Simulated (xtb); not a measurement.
C3H3, charge +1, singlet, at a GFN2-xTB geometry of the parent state (a state made from the parent by changing its charge); GFN1-xTB run with xtb.

Here is a job for xtb.
```
$ xtb mol.xyz --gfn 1 --chrg 1 --uhf 0 --json

# file mol.xyz
6

C     -0.00058846    -0.06735310     0.13145175
C      0.01272709     0.42165409     1.28692893
C     -0.00916618    -0.23508926    -1.20054090
H      0.00817204    -0.08669387     2.25254432
H      0.90933867    -0.33006222    -1.78374476
H     -0.93534543    -0.29851433    -1.77583821
```

It wrote (shortened):

```
   ID    Z sym.   atoms
    1    6 C      1-3
    2    1 H      4-6

           -------------------------------------------------
          |                Calculation Setup                |
           -------------------------------------------------

           -------------------------------------------------
          |                 G F N 1 - x T B                 |
           -------------------------------------------------

          ...................................................
          :                      SETUP                      :
          :.................................................:
          :  # basis functions                  18          :
          :  # atomic orbitals                  18          :
          :  # shells                           12          :
          :  # electrons                        14          :
          :  # halogen bonds                     0          :
          :  max. iterations                   250          :
          :  Hamiltonian                  GFN1-xTB          :
          :  restarted?                      false          :
          :  GBSA solvation                  false          :
          :  PC potential                    false          :
          :  electronic temp.          300.0000000     K    :
          :  accuracy                    1.0000000          :
          :  -> integral cutoff          0.2500000E+02      :
          :  -> integral neglect         0.1000000E-07      :
          :  -> SCF convergence          0.1000000E-05 Eh   :
          :  -> wf. convergence          0.2000000E-04 e    :
          :  Broyden damping             0.4000000          :
          :  net charge                          1          :
          :  unpaired electrons                  0          :
          ...................................................

 iter      E             dE          RMSdq      gap      omega  full diag
   1     -7.4339416 -0.743394E+01  0.795E+00    1.65       0.0  T
   2     -7.4407955 -0.685392E-02  0.480E+00    1.41       1.0  T
   3     -7.3885483  0.522473E-01  0.260E+00    1.72       1.0  T
   4     -7.4424192 -0.538710E-01  0.624E-01    1.44       1.0  T
   5     -7.4445678 -0.214854E-02  0.128E-01    1.43       1.0  T
   6     -7.4446621 -0.943596E-04  0.125E-02    1.45       3.3  T
   7     -7.4446623 -0.136517E-06  0.588E-03    1.45       6.9  T
   8     -7.4446625 -0.247344E-06  0.133E-03    1.45      30.8  T
   9     -7.4446625 -0.729688E-08  0.456E-04    1.45      89.5  T
  10     -7.4446625 -0.656338E-09  0.190E-05    1.45    2154.1  T
  11     -7.4446625 -0.119460E-11  0.748E-07    1.45   54567.9  T

   *** convergence criteria satisfied after 11 iterations ***

         :::::::::::::::::::::::::::::::::::::::::::::::::::::
         ::                     SUMMARY                     ::
         :::::::::::::::::::::::::::::::::::::::::::::::::::::
         :: total energy              -7.276636581860 Eh    ::
         :: gradient norm              0.084964021290 Eh/a0 ::
         :: HOMO-LUMO gap              1.449284086292 eV    ::
         ::.................................................::
         :: SCC energy                -7.444662507328 Eh    ::
         :: -> electrostatic           0.142814081560 Eh    ::
         :: repulsion energy           0.169205179499 Eh    ::
         :: dispersion energy         -0.001179254031 Eh    ::
         :: halogen bond corr.         0.000000000000 Eh    ::
         :: add. restraining           0.000000000000 Eh    ::
         :: total charge               1.000000000000 e     ::
         :::::::::::::::::::::::::::::::::::::::::::::::::::::

           -------------------------------------------------
          |                Property Printout                |
           -------------------------------------------------

    * Orbital Energies and Occupations

         #    Occupation            Energy/Eh            Energy/eV
      -------------------------------------------------------------
         1        2.0000           -0.9342353             -25.4218
         2        2.0000           -0.9128376             -24.8396
         3        2.0000           -0.8468758             -23.0447
         4        2.0000           -0.8253202             -22.4581
         5        2.0000           -0.8060248             -21.9331
         6        2.0000           -0.7663700             -20.8540
         7        2.0000           -0.7262517             -19.7623 (HOMO)
         8                         -0.6729915             -18.3130 (LUMO)
         9                         -0.4991850             -13.5835
        10                         -0.4915323             -13.3753
        11                         -0.3738073             -10.1718
        12                         -0.3375745              -9.1859
        13                         -0.3213288              -8.7438
        14                         -0.0595777              -1.6212
        15                          0.0474448               1.2910
        16                          0.0693892               1.8882
        17                          0.1615866               4.3970
        18                          0.7591686              20.6580
      -------------------------------------------------------------
                  HL-Gap            0.0532602 Eh            1.4493 eV
             Fermi-level           -0.6996216 Eh          -19.0377 eV

  Mulliken/CM5 charges         n(s)   n(p)   n(d)
     1C     0.08909  0.07819   1.104  2.807  0.000
     2C     0.19743  0.14938   1.155  2.648  0.000
     3C     0.20536  0.11018   1.150  2.645  0.000
     4H     0.18732  0.23881   0.813  0.000  0.000
     5H     0.16040  0.21172   0.840  0.000  0.000
     6H     0.16040  0.21172   0.840  0.000  0.000

Wiberg/Mayer (AO) data.
largest (>0.10) Wiberg bond orders for each atom

 ---------------------------------------------------------------------------
     #   Z sym  total        # sym  WBO       # sym  WBO       # sym  WBO
 ---------------------------------------------------------------------------
     1   6 C    3.968 --     2 C    2.418     3 C    1.531
     2   6 C    3.737 --     1 C    2.418     4 H    0.942     3 C    0.307
     3   6 C    3.717 --     1 C    1.531     6 H    0.935     5 H    0.935
                             2 C    0.307
     4   1 H    0.962 --     2 C    0.942
     5   1 H    0.976 --     3 C    0.935
     6   1 H    0.976 --     3 C    0.935
 ---------------------------------------------------------------------------

Topologies differ in total number of bonds
Writing topology from bond orders to xtbtopo.mol

 dipole moment from electron density (au)
     X       Y       Z
  -0.0026  -0.0705  -0.3370  total (Debye):    0.875

           -------------------------------------------------
          | TOTAL ENERGY               -7.276636581860 Eh   |
          | GRADIENT NORM               0.084964021290 Eh/α |
          | HOMO-LUMO GAP               1.449284086292 eV   |
           -------------------------------------------------

normal termination of xtb
```
